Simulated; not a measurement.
`CC(C)S` + CH₃NH₂ → `CNC(C)C` + H₂S at 298.15 K and 1 bar (substitution at a C–S bond).

Program: an electronic-structure code. Geometries: PBE0-D4/def2-TZVP. ΔE: electronic, gas phase. CCSD(T)/CBS adds triple-zeta CCSD(T) − MP2 to the extrapolated MP2 energy (def2 sets, frozen cores). This one scheme is used for every species. One conformer a species, not always the lowest.

```csv
species,CCSD(T)/CBS energy (Eh),H − E (kJ/mol),S (J/(mol·K))
`CC(C)S`,-516.75483,288.5,312.4
CH₃NH₂,-95.75281,180.0,240.4
`CNC(C)C`,-213.53073,411.6,331.8
H₂S,-398.97279,49.9,205.7
```

H − E and S are ideal-gas, rigid-rotor, harmonic terms from PBE0-D4/def2-TZVP, for one conformer and one mirror image of each species. 1 Eh = 2625.50 kJ/mol, R = 8.31446 J/(mol·K).

Problem. By hand: ΔE, ΔH, ΔS and ΔG.

Solution. ΔE = (-213.53073) + (-398.97279) − (-516.75483) − (-95.75281) = 0.00412 Eh = 10.8 kJ/mol. Δ(H − E) = 411.6 + 49.9 − 288.5 − 180.0 = -7.0, so ΔH = 3.8 kJ/mol. ΔS = 331.8 + 205.7 − 312.4 − 240.4 = -15.3 J/(mol·K). ΔG = 3.8 − 298.15 × (-15.3)/1000 = 8.4 kJ/mol.

Problem. By hand: the equilibrium constant, and the temperature at which ΔG would vanish if ΔH and ΔS stayed fixed.

Solution. log₁₀ K = −ΔG/(RT ln 10) = -1.5. ΔH and −TΔS have one sign here, so there is no such temperature. One of them is within its doubt of zero, so this could turn.

TΔS isn't small against ΔH here. A doubt of 5 kJ/mol in ΔE shifts log₁₀ K by 0.9 here. Other conformers and mirror images would add mixing entropy, several J/(mol·K) or more a flexible species. These are equilibria of isolated gas molecules and say nothing of rates. Largest T1 diagnostic: 0.009 (customary marks: 0.02 for closed shells, 0.045 for open ones).

Wall-clock times of runs on species here (3 to 16 atoms): PBE0-D4/def2-TZVP relaxation (4 runs), 0.6 to 30 s each; PBE0-D4/def2-TZVP vibrational analysis (4 runs), 2.9 s to 3.5 min each. They ran on 2 to 4 threads (processor not recorded). The program was a development build.
